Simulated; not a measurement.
Input:

```yaml
crystal:
  periodic: [false, false, false]
  atoms:
    - { symbol: Al, position_ang: [0.0, 0.0, 0.0] }
    - { symbol: O, position_ang: [0.0, 0.0, 2.13] }
    - { symbol: H, position_ang: [-0.9095, -0.2814, 2.4671] }
    - { symbol: H, position_ang: [1.351, 0.0, -0.78] }
    - { symbol: H, position_ang: [-1.351, 0.0, -0.78] }
    - { symbol: "N", position_ang: [0.0995, 2.1044, 0.7] }
    - { symbol: H, position_ang: [0.493, 2.3259, 1.659] }
    - { symbol: H, position_ang: [-0.2465, 2.8877, 0.0753] }
    - { symbol: H, position_ang: [0.0609, 1.2889, 1.7979] }
basis:
  gaussian: { orbitals: cc-pVDZ }
hamiltonian:
  xc: pbe
  dispersion: d4
relax:
  f_tol: 0.15
  max_steps: 25
  restrain:
    - { distance: [0, 5], at: 3.12, k: 30.0 }
    - { distance: [8, 1], at: 2.21, k: 30.0 }
    - { distance: [0, 1], at: 1.78, k: 30.0 }
    - { distance: [8, 5], at: 1.06, k: 30.0 }
```

Launched with:

```bash
$ dft run input.yaml --threads 1 --pin off --max-ram 2048MiB --backend cpu --events-out ev --progress --plain --runs-dir out
```

Hardware: 1 thread of AMD EPYC 7R43 64-Core Processor (Zen 3) (shared host).

Q: Roughly how long does this run take, and how much memory?

A: 30 s, with a peak of 0.13 GiB, for 12 ionic steps.
